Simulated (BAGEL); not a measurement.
# C2H3P (ethynylphosphane) at HF/def2-SVPD (density fitting with qzvpp-jkfit)

Aim: the energy change on altering one bond length of C2H3P (ethynylphosphane) at HF/def2-SVPD (density fitting with qzvpp-jkfit), from 2 runs. 

The calculation is run with BAGEL 1.2.2.

### Step 1. The structure to begin with

C2H3P: 6 atoms, total charge 0, spin state singlet. SMILES: `C#CP`. The coordinates come from a GFN2-xTB relaxation.

Bond lengths: C1–C2 1.202 Å, C2–P3 1.763 Å, C1–H4 1.051 Å, P3–H5 1.401 Å, P3–H6 1.401 Å. Angles: C1–C2–P3 174.1°, C2–C1–H4 177.3°, C2–P3–H5 94.6°, C2–P3–H6 94.6°, H5–P3–H6 92.3°.

### Step 2. A single-point energy at HF/def2-SVPD (density fitting with qzvpp-jkfit)

input.json

```json
{ "bagel": [

{
  "title": "molecule",
  "basis": "def2-svpd.json",
  "df_basis": "qzvpp-jkfit",
  "angstrom": "true",
  "geometry": [
    { "atom": "C", "xyz": [   -1.317670,   -0.882830,   -0.123830 ] },
    { "atom": "C", "xyz": [   -0.242190,   -0.365280,    0.019160 ] },
    { "atom": "P", "xyz": [    1.392860,    0.234230,    0.296320 ] },
    { "atom": "H", "xyz": [   -2.272100,   -1.295750,   -0.273880 ] },
    { "atom": "H", "xyz": [    1.462050,    0.935690,   -0.914690 ] },
    { "atom": "H", "xyz": [    0.977060,    1.373930,    0.996910 ] }
  ]
},
{ "title": "hf" },
{ "title": "print", "file": "orbitals.molden", "orbitals": "true" }

]}
```

The basis set def2-SVPD is read from a file made from the Basis Set Exchange's data (not shown).

Run with:

```sh
$ BAGEL_NUM_THREADS=1 BAGEL input.json > input.out
```

The program printed:

```text
* using 1 threads per process

  ===============================================================
  ===============================================================

  *** Geometry ***

  { "atom" : "C", "xyz" : [     -2.490035,     -1.668307,     -0.234005 ] },
  { "atom" : "C", "xyz" : [     -0.457673,     -0.690279,      0.036207 ] },
  { "atom" : "P", "xyz" : [      2.632124,      0.442631,      0.559964 ] },
  { "atom" : "H", "xyz" : [     -4.293647,     -2.448613,     -0.517558 ] },
  { "atom" : "H", "xyz" : [      2.762874,      1.768198,     -1.728514 ] },
  { "atom" : "H", "xyz" : [      1.846376,      2.596351,      1.883887 ] },

  Number of auxiliary basis functions:      332

  Since a DF basis is specified, we compute 2- and 3-index integrals:
    o Being stored without compression. Storage requirement is 0.021 GB

  Number of basis functions:       88
  Number of electrons      :       30

    * METHOD: MOLECULE                             0.11

  *** RHF ***

  === Nuclear Repulsion ===
    81.7574811408

      * DIIS with orbital gradients will be used.

  === RHF iteration (def2-svpd.json) ===
      0       -417.86328584          0.01542449           0.03
      1       -417.95676394          0.00789139           0.03
      2       -417.97823959          0.00201740           0.03
      3       -417.98010263          0.00106708           0.03
      4       -417.98053654          0.00015126           0.03
      5       -417.98055484          0.00002737           0.03
      6       -417.98055542          0.00000682           0.03
      7       -417.98055546          0.00000304           0.03
      8       -417.98055547          0.00000153           0.03
      9       -417.98055548          0.00000072           0.03
     10       -417.98055548          0.00000035           0.03
     11       -417.98055548          0.00000013           0.03
     12       -417.98055548          0.00000004           0.03
     13       -417.98055548          0.00000001           0.03
     14       -417.98055548          0.00000000           0.03
    * SCF iteration converged.

    * Permanent dipole moment:
           (    0.190835,    -0.194682,     0.092903) a.u.

    * METHOD: HF                                   0.50

    * METHOD: PRINT                                0.01

  ===============================================================
```

It took 0.8 s on 1 thread of Intel Xeon at 2.60GHz (Ice Lake), shared host; peak memory 0.085 GiB.

### Step 3. The distorted shape at the same level

input.json

```json
{ "bagel" : [

{
  "title" : "molecule",
  "basis" : "def2-svpd.json",
  "df_basis" : "qzvpp-jkfit",
  "angstrom" : true,
  "geometry" : [
    { "atom" : "C", "xyz" : [      -1.328049,      -0.988055,       0.057833 ] },
    { "atom" : "C", "xyz" : [      -0.252569,      -0.470505,       0.200823 ] },
    { "atom" : "P", "xyz" : [       1.382481,       0.129005,       0.477983 ] },
    { "atom" : "H", "xyz" : [      -2.282479,      -1.400975,      -0.092217 ] },
    { "atom" : "H", "xyz" : [       1.462050,       0.935690,      -0.914690 ] },
    { "atom" : "H", "xyz" : [       0.966681,       1.268705,       1.178573 ] }
  ]
},

{ "title" : "hf" },

{ "title" : "print", "file" : "orbitals.molden", "orbitals" : true }

]}
```

The basis set def2-SVPD is read from a file made from the Basis Set Exchange's data (not shown).

Run with:

```sh
$ BAGEL_NUM_THREADS=1 BAGEL input.json > input.out
```

The program printed:

```text
* using 1 threads per process

  ===============================================================
  ===============================================================

  *** Geometry ***

  { "atom" : "C", "xyz" : [     -2.509649,     -1.867153,      0.109289 ] },
  { "atom" : "C", "xyz" : [     -0.477286,     -0.889126,      0.379500 ] },
  { "atom" : "P", "xyz" : [      2.612510,      0.243784,      0.903257 ] },
  { "atom" : "H", "xyz" : [     -4.313260,     -2.647459,     -0.174265 ] },
  { "atom" : "H", "xyz" : [      2.762874,      1.768198,     -1.728514 ] },
  { "atom" : "H", "xyz" : [      1.826762,      2.397505,      2.227180 ] },

  Number of auxiliary basis functions:      332

  Since a DF basis is specified, we compute 2- and 3-index integrals:
    o Being stored without compression. Storage requirement is 0.021 GB

  Number of basis functions:       88
  Number of electrons      :       30

    * METHOD: MOLECULE                             0.11

  *** RHF ***

  === Nuclear Repulsion ===
    80.8893181888

      * DIIS with orbital gradients will be used.

  === RHF iteration (def2-svpd.json) ===
      0       -417.84801293          0.01554990           0.03
      1       -417.94302502          0.00815507           0.03
      2       -417.96599376          0.00199801           0.03
      3       -417.96784653          0.00107659           0.03
      4       -417.96829362          0.00014784           0.03
      5       -417.96831196          0.00002883           0.03
      6       -417.96831264          0.00000811           0.03
      7       -417.96831270          0.00000387           0.03
      8       -417.96831272          0.00000201           0.03
      9       -417.96831273          0.00000089           0.03
     10       -417.96831273          0.00000041           0.03
     11       -417.96831273          0.00000015           0.03
     12       -417.96831273          0.00000005           0.03
     13       -417.96831273          0.00000002           0.03
     14       -417.96831273          0.00000001           0.03
    * SCF iteration converged.

    * Permanent dipole moment:
           (    0.234853,    -0.142573,     0.007694) a.u.

    * METHOD: HF                                   0.49

    * METHOD: PRINT                                0.01

  ===============================================================
```

It took 0.78 s on 1 thread of Intel Xeon at 2.60GHz (Ice Lake), shared host; peak memory 0.086 GiB.

### Step 4. Outcome

Level: HF/def2-SVPD (density fitting with qzvpp-jkfit).

| quantity | value |
| --- | --- |
| first shape: total energy | -417.98056 Eh |
| first shape: dipole moment | 0.73 D |
| first shape: HOMO energy | -9.91 eV |
| first shape: LUMO energy | 2.60 eV |
| first shape: HOMO–LUMO gap | 12.51 eV |
| distorted shape: total energy | -417.96831 Eh |
| distorted shape: dipole moment | 0.70 D |
| distorted shape: HOMO energy | -9.92 eV |
| distorted shape: LUMO energy | 2.41 eV |
| distorted shape: HOMO–LUMO gap | 12.34 eV |
| energy change with the P3–H5 bond stretched from 1.401 to 1.611 Å | 0.333 eV |

With the P3–H5 bond stretched from 1.401 to 1.611 Å the energy rises by 0.33 eV (32.1 kJ/mol). The first shape isn't relaxed at this level, so the change isn't measured from a minimum.
